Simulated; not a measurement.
# CHAl (singlet): from Hartree-Fock to the top rungs at scale of all distances = 1.110, 6-31G

An exercise on one series of results from a longer session: the logs are not shown, and one member is left open.

Program: an electronic-structure code, Gaussian basis. Level of theory: 6-31G, core rule «outside noble gas», up to 6 orbitals frozen. These are calculated values, not measurements.

To be run: UHF; CCSD(T) on RHF; CCSD(T) on UHF; BCCD(T) on RHF; CISD; CCSDT(Q) on RHF; CCSDT(Q) on UHF; CISDTQ; CCSDTQ on RHF; CCSDTQ on UHF; CASSCF and MRCISD+Q, 2 electrons in 2 orbitals; CASSCF and NEVPT2, 2 electrons in 2 orbitals; CASSCF and MRCISD+Q, 8 electrons in 9 orbitals; CASSCF and NEVPT2, 8 electrons in 9 orbitals; Full CI.

21 further runs of the same task are left out: 2 for a known fault of the program, 15 that didn't finish, 4 set aside as unsound or not needed.

## The system

The geometry derives from a PBE0/def2-TZVP stationary point (not a proven minimum). All distances are scaled together.

3 atoms, charge 0, spin multiplicity 1.

Atoms are counted from 1 here; the program's logs count them from 0.

Bond lengths: Al1–C2 2.135 Å, Al1–H3 1.766 Å. Angles: C2–Al1–H3 180.0°.

The first run:

in.yaml

```yaml
crystal:
  periodic: [false, false, false]
  atoms:
    - {symbol: Al, position_ang: [0.000000, 0.000000, -0.122995]}
    - {symbol: C, position_ang: [0.000000, 0.000000, 2.012123]}
    - {symbol: H, position_ang: [0.000000, 0.000000, -1.889128]}
basis:
  gaussian: {orbitals: 6-31G}
magnetization: {spin_polarized: true, initial_magnetization: 0}
hamiltonian: {xc: hf}
output: {orbitals: {seedname: orbitals}}
```

Launch:

```bash
$ dft run in.yaml --threads 1 --pin off --events-out ev --progress --plain --max-ram 2393MiB
```

Steps of the session up to this table: UHF; CCSD(T) on RHF; CCSD(T) on UHF; BCCD(T) on RHF; CISD; CCSDT(Q) on RHF; CCSDT(Q) on UHF; CISDTQ; CCSDTQ on RHF; CCSDTQ on UHF; CASSCF and MRCISD+Q, 2 electrons in 2 orbitals; CASSCF and NEVPT2, 2 electrons in 2 orbitals; CASSCF and MRCISD+Q, 8 electrons in 9 orbitals; CASSCF and NEVPT2, 8 electrons in 9 orbitals; Full CI.

One of the session's tables, all rows but one given; the rest of the session is left out.

It belongs to the step «Misses and costs». 

| method | from FCI (kJ/mol) |
| --- | --- |
| RHF | +428.9 |
| RMP2 | +124.1 |
| CISD | +71.8 |
| RCCSD | +36.5 |
| RCCSD(T) | +13.5 |
| BCCD(T) | +15.4 |
| RCCSDT | +9.5 |
| CISDTQ | +8.6 |
| RCCSDT(Q) | +3.4 |
| RCCSDTQ | ? |
| CASSCF valence | +89.2 |
| NEVPT2 valence | +25.1 |
| MRCISD valence | +3.0 |
| MRCISD+Q valence | +1.0 |
| FCI | 0 |

Estimate the missing values for RCCSDTQ.

As computed: from FCI (kJ/mol): +0.8. In the column «from FCI (kJ/mol)» it lies between FCI (0) and MRCISD+Q valence (+1.0).

Not comparable, so not listed: CASSCF and MRCISD+Q, 2 electrons in 2 orbitals (they don't share determinant, frozen orbitals or solution with the rows shown, or repeat one).

Limits of these values: The report flags that the cluster equations may have other roots. Left out of the table: CASSCF pair, NEVPT2 pair (the active space lost an orbital or holds another state than full CI finds). Left out of the table: UHF, UMP2, UCCSD, UCCSD(T), UCCSDT, UCCSDT(Q), UCCSDTQ (another determinant or state than the rows shown). The program flags RCCSDTQ as in doubt, so those rows may rest on another solution; read them beside their warnings. Warnings in the runs' records: large orbital response, passed over end.

Cost: 15 timed runs behind this (inputs of 3 atoms) took 0.36 to 34 s of wall time each (median 1.8 s), on one thread of Arm Neoverse V2. Of these: BCCD(T)/6-31G, 0.81 s; CCSD(T)/6-31G (2 runs), 0.87 to 3.3 s each; CCSDT(Q)/6-31G (2 runs), 1.4 to 6.5 s each; CCSDTQ/6-31G (2 runs), 8 to 34 s each. The times give a sense of scale, and aren't a controlled comparison. The hosts were shared with other jobs. The program was a development build.
